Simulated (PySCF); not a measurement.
Estimate the missing entries of this data sheet.

Species: C6H5NO2.
InChI=1S/C6H5NO2/c8-7(9)6-4-2-1-3-5-6/h1-5H

Conformer (atom-mapped SMILES and torsion angles): `[O:1]=[N+:2]([O-:3])[c:4]1[cH:5][cH:6][cH:7][cH:8][cH:9]1`: O1–N2–C4–C5 177°.

```json
{"property": "rotational constants A, B, C", "level": "PBE0-D3(BJ)/def2-SVP", "value": "?"}
{"property": "dipole moment", "level": "wB97X-D/def2-SVPD", "value": "?"}
{"property": "HOMO energy", "level": "wB97X-D/def2-SVPD", "value": "?"}
{"property": "LUMO energy", "level": "wB97X-D/def2-SVPD", "value": "?"}
{"property": "lowest singlet excitation", "level": "TDDFT wB97X-D/def2-SVPD", "value": "4.08 eV (304 nm, f = 0.000)"}
{"property": "static isotropic polarisability", "level": "wB97X-D/def2-SVPD", "value": "?"}
{"property": "electronic spatial extent ⟨r²⟩ about the centre of nuclear charge", "level": "wB97X-D/def2-SVPD", "value": "1115 bohr²"}
```

Electronic properties: PySCF, gas phase, density fitting. Isolated species at its PBE0-D3(BJ)/def2-SVP geometry, gas phase.

(1) What is the HOMO energy?

(2) The rotational constants A, B, C?

(3) The static isotropic polarisability?

(4) Give the LUMO energy.

(5) What is the dipole moment?

Results:

(1) -9.94 eV.

(2) 3.999, 1.294, 0.978 GHz.

(3) 84.8 au.

(4) -0.90 eV.

(5) 4.65 D.

The rotational constants make it an asymmetric top with κ = (2B − A − C)/(A − C) = -0.79, nearer the prolate limit (−1). The 6 singlets span 4.08 to 6.62 eV, and their oscillator strengths add up to 0.41. The principal polarisabilities are 48.6, 94.9 and 111.0 au; their mean is the isotropic value. No computed singlet falls in the visible range (750 to 380 nm, 1.65 to 3.26 eV); S1 lies 0.82 eV above its blue end.

Wall time of the runs with 14 atoms in the input: TDDFT wB97X-D/def2-SVPD, 72 s; PBE0-D3(BJ)/def2-SVP geometry optimisation, 87 s. They ran on one thread of Intel Xeon Platinum 8488C. This isn't a like-for-like benchmark. The hosts were shared with other jobs.
